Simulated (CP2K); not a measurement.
# C2H5N (N-methylmethanimine): Pade/SZV-MOLOPT-SR-GTH (core potential)

Aim: the energy change on altering one bond length of C2H5N (N-methylmethanimine) at Pade/SZV-MOLOPT-SR-GTH (core potential), from 2 runs. 

The results are computed with CP2K 2026.2.

## 1. The structure to begin with

C2H5N has 8 atoms, charge 0, and is taken as a singlet. SMILES: `C=NC`. The coordinates come from a PBE0-D4/def2-TZVP relaxation.

Bond lengths: C1–N2 1.257 Å, N2–C3 1.439 Å, C1–H4 1.100 Å, C1–H5 1.090 Å, C3–H6 1.100 Å, C3–H7 1.093 Å, C3–H8 1.093 Å. Angles: C1–N2–C3 117.9°, N2–C1–H4 123.2°, N2–C1–H5 119.4°, N2–C3–H6 113.7°, N2–C3–H7 109.0°, N2–C3–H8 109.1°, H4–C1–H5 117.3°, H6–C3–H7 109.1°, H6–C3–H8 109.1°, H7–C3–H8 106.7°.

## 2. A single-point energy at Pade/SZV-MOLOPT-SR-GTH (core potential)

The input, job.inp:

```
&GLOBAL
   PROJECT_NAME job
   RUN_TYPE ENERGY
   PRINT_LEVEL MEDIUM
&END GLOBAL
&FORCE_EVAL
   METHOD QUICKSTEP
   &DFT
      BASIS_SET_FILE_NAME BASIS_MOLOPT
      POTENTIAL_FILE_NAME GTH_POTENTIALS
      CHARGE 0
      MULTIPLICITY 1
      &QS
         METHOD GPW
         EPS_DEFAULT 1.0E-10
      &END QS
      &MGRID
         CUTOFF 400
         REL_CUTOFF 50
         NGRIDS 4
      &END MGRID
      &POISSON
         PERIODIC NONE
         POISSON_SOLVER WAVELET
      &END POISSON
      &SCF
         SCF_GUESS ATOMIC
         EPS_SCF 1.0E-06
         MAX_SCF 150
         ADDED_MOS 3
         &DIAGONALIZATION
            ALGORITHM STANDARD
         &END DIAGONALIZATION
         &MIXING
            METHOD DIRECT_P_MIXING
            ALPHA 0.4
         &END MIXING
      &END SCF
      &XC
         &XC_FUNCTIONAL PADE
         &END XC_FUNCTIONAL
      &END XC
      &PRINT
         &MOMENTS
            PERIODIC F
            REFERENCE COM
            MAX_MOMENT 1
         &END MOMENTS
         &MO ON
            ENERGIES T
            OCCUPATION_NUMBERS T
            NDIGITS 6
            &EACH
               QS_SCF 0
            &END EACH
            ADD_LAST NUMERIC
         &END MO
         &HIRSHFELD OFF
         &END HIRSHFELD
      &END PRINT
   &END DFT
   &SUBSYS
      &CELL
         ABC [angstrom] 13 13 13
         PERIODIC NONE
      &END CELL
      &COORD
         C     -0.710300     0.748600    -0.789300
         N      0.446000     0.313400    -0.558400
         C      0.623700    -0.564000     0.568100
         H     -1.585200     0.492200    -0.173900
         H     -0.872600     1.413800    -1.636900
         H     -0.302900    -0.759200     1.127700
         H      1.036200    -1.514100     0.218000
         H      1.365100    -0.130600     1.244700
      &END COORD
      &TOPOLOGY
         &CENTER_COORDINATES
         &END CENTER_COORDINATES
      &END TOPOLOGY
      &KIND C
         BASIS_SET SZV-MOLOPT-SR-GTH-q4
         POTENTIAL GTH-PADE-q4
      &END KIND
      &KIND N
         BASIS_SET SZV-MOLOPT-SR-GTH-q5
         POTENTIAL GTH-PADE-q5
      &END KIND
      &KIND H
         BASIS_SET SZV-MOLOPT-SR-GTH-q1
         POTENTIAL GTH-PADE-q1
      &END KIND
   &END SUBSYS
&END FORCE_EVAL
```

On the command line:

```console
$ OMP_NUM_THREADS=1 cp2k.psmp -i job.inp > job.out 2>&1
```

Output (excerpt; [...] marks lines left out):

```text
CP2K| version string:                                       CP2K version 2026.2
[...]
 GLOBAL| Method name                                                        CP2K
[...]
 GLOBAL| Run type                                                         ENERGY
[...]
 DFT| Spin restricted Kohn-Sham (RKS) calculation                            RKS
 DFT| Multiplicity                                                             1
[...]
 DFT| Charge                                                                   0
[...]
 FUNCTIONAL| PADE:
 QS| Method:                                                                 GPW
[...]
 QS| Density cutoff [a.u.]:                                                200.0
[...]
 QS| Relative density cutoff [a.u.]:                                        25.0
[...]
                             - Atoms:                                          8
[...]
                             - Spherical basis functions:                     17
[...]
 Number of electrons:                                                         18
[...]
     1 P_Mix/Diag. 0.40E+00    2.4     1.34854747       -23.1129747392 -2.31E+01
[...]
    12 DIIS/Diag.  0.65E-06    1.8     0.00000089       -24.0871558540 -1.28E-10
  *** SCF run converged in    12 steps ***
[...]
  Overlap energy of the core charge distribution:               0.00000392129460
  Self energy of the core charge distribution:                -57.31790594374517
  Core Hamiltonian energy:                                     18.34660540768992
  Hartree energy:                                              22.57050630671785
  Exchange-correlation energy:                                 -7.68636554600370
  Total energy:                                               -24.08715585404649
[...]
                     Mulliken Population Analysis
 #  Atom  Element  Kind  Atomic population                           Net charge
       1     C        1          4.101968                             -0.101968
       2     N        2          5.286897                             -0.286897
       3     C        1          4.260824                             -0.260824
       4     H        3          0.897096                              0.102904
       5     H        3          0.867005                              0.132995
       6     H        3          0.883765                              0.116235
       7     H        3          0.851168                              0.148832
       8     H        3          0.851278                              0.148722
 # Total charge                             18.000000                 -0.000000
[...]
  Dipole moment [Debye]
    X= -0.1189971E+01 Y= -0.6147761E+00 Z=  0.1189371E+01  Total=      1.7912523
 ENERGY| Total FORCE_EVAL ( QS ) energy [hartree]            -24.087155854046490
[...]
```

Run time: 24 s. Hardware: 1 thread of Arm Neoverse V1, shared host; peak memory 1.3 GiB.

## 3. The distorted shape, same level

The input, mol.inp:

```
&GLOBAL
  PROJECT mol
  RUN_TYPE ENERGY
  PRINT_LEVEL MEDIUM
&END GLOBAL
&FORCE_EVAL
  METHOD Quickstep
  &DFT
    BASIS_SET_FILE_NAME BASIS_MOLOPT
    POTENTIAL_FILE_NAME GTH_POTENTIALS
    CHARGE 0
    MULTIPLICITY 1
    &QS
      METHOD GPW
      EPS_DEFAULT 1.0E-10
    &END QS
    &MGRID
      CUTOFF 400
      REL_CUTOFF 50
      NGRIDS 4
    &END MGRID
    # isolated system
    &POISSON
      PERIODIC NONE
      POISSON_SOLVER WAVELET
    &END POISSON
    # SCF settings
    &SCF
      SCF_GUESS ATOMIC
      EPS_SCF 1.0E-06
      MAX_SCF 50
      &OT ON
        MINIMIZER DIIS
        PRECONDITIONER FULL_ALL
      &END OT
      &OUTER_SCF
        EPS_SCF 1.0E-06
        MAX_SCF 10
      &END OUTER_SCF
    &END SCF
    &XC
      &XC_FUNCTIONAL PADE
      &END XC_FUNCTIONAL
    &END XC
    # extra output
    &PRINT
      &MOMENTS
        PERIODIC F
        REFERENCE COM
        MAX_MOMENT 1
      &END MOMENTS
      &MO_CUBES
        NLUMO 3
        NHOMO -1
        WRITE_CUBE F
      &END MO_CUBES
      &HIRSHFELD OFF
      &END HIRSHFELD
    &END PRINT
  &END DFT
  # atoms, cell and kinds
  &SUBSYS
    &CELL
      ABC [angstrom] 13.1 13.1 13.1
      PERIODIC NONE
    &END CELL
    &COORD
      UNIT bohr
      C     -1.0942024     1.4873486    -1.6660525
      N      1.0908879     0.6649398    -1.2297147
      C      1.4266922    -0.9931059     0.8990618
      H     -2.9955939     0.9301232    -0.3286234
      H     -1.4009050     2.7443944    -3.2677843
      H     -0.3243280    -1.3619804     1.9565525
      H      2.2062042    -2.7885347     0.2374687
      H      2.8277352    -0.1740986     2.1776505
    &END COORD
    &TOPOLOGY
      &CENTER_COORDINATES
      &END CENTER_COORDINATES
    &END TOPOLOGY
    &KIND C
      BASIS_SET SZV-MOLOPT-SR-GTH-q4
      POTENTIAL GTH-PADE-q4
    &END KIND
    &KIND N
      BASIS_SET SZV-MOLOPT-SR-GTH-q5
      POTENTIAL GTH-PADE-q5
    &END KIND
    &KIND H
      BASIS_SET SZV-MOLOPT-SR-GTH-q1
      POTENTIAL GTH-PADE-q1
    &END KIND
  &END SUBSYS
&END FORCE_EVAL
```

On the command line:

```console
$ OMP_NUM_THREADS=1 cp2k.psmp mol.inp > mol.out
```

Output (excerpt; [...] marks lines left out):

```text
CP2K| version string:                                       CP2K version 2026.2
[...]
 GLOBAL| Method name                                                        CP2K
[...]
 GLOBAL| Run type                                                         ENERGY
[...]
 DFT| Spin restricted Kohn-Sham (RKS) calculation                            RKS
 DFT| Multiplicity                                                             1
[...]
 DFT| Charge                                                                   0
[...]
 FUNCTIONAL| PADE:
 QS| Method:                                                                 GPW
[...]
 QS| Density cutoff [a.u.]:                                                200.0
[...]
 QS| Relative density cutoff [a.u.]:                                        25.0
[...]
                             - Atoms:                                          8
[...]
                             - Spherical basis functions:                     17
[...]
 Number of electrons:                                                         18
[...]
     1 OT DIIS     0.15E+00    2.4     0.36187303       -23.0222207681 -2.30E+01
[...]
    20 OT DIIS     0.15E+00    1.8     0.00000049       -24.0711211887 -9.56E-12
  *** SCF run converged in    20 steps ***
[...]
  Overlap energy of the core charge distribution:               0.00000347408258
  Self energy of the core charge distribution:                -57.31790594374517
  Core Hamiltonian energy:                                     18.27346669044692
  Hartree energy:                                              22.62529160621729
  Exchange-correlation energy:                                 -7.65197701569609
  Total energy:                                               -24.07112118869448
[...]
  Dipole moment [Debye]
    X= -0.1146094E+01 Y= -0.6024561E+00 Z=  0.1159312E+01  Total=      1.7379558
[...]
 HOMO - LUMO gap [eV] :    4.309204
 ENERGY| Total FORCE_EVAL ( QS ) energy [hartree]            -24.071121188694480
[...]
```

It took 40 s on 1 thread of Arm Neoverse V1, shared host; peak memory 1.3 GiB.

## 4. Outcome

Level: Pade/SZV-MOLOPT-SR-GTH (core potential).

```
                                                         quantity         value
                                        first shape: total energy  -24.08716 Eh
                                       first shape: dipole moment        1.79 D
                                         first shape: HOMO energy      -3.91 eV
                                         first shape: LUMO energy       0.27 eV
                                       first shape: HOMO–LUMO gap       4.18 eV
                                    distorted shape: total energy  -24.07112 Eh
                                   distorted shape: dipole moment        1.74 D
                                     distorted shape: HOMO energy      -3.96 eV
                                     distorted shape: LUMO energy       0.35 eV
                                   distorted shape: HOMO–LUMO gap       4.31 eV
energy change with the C1–H4 bond stretched from 1.100 to 1.265 Å      0.436 eV
```

**Reading.** With the C1–H4 bond stretched from 1.100 to 1.265 Å the energy rises by 0.44 eV (42.1 kJ/mol). The first shape isn't relaxed at this level, so the change isn't measured from a minimum. The minimal basis adds a large error of its own.
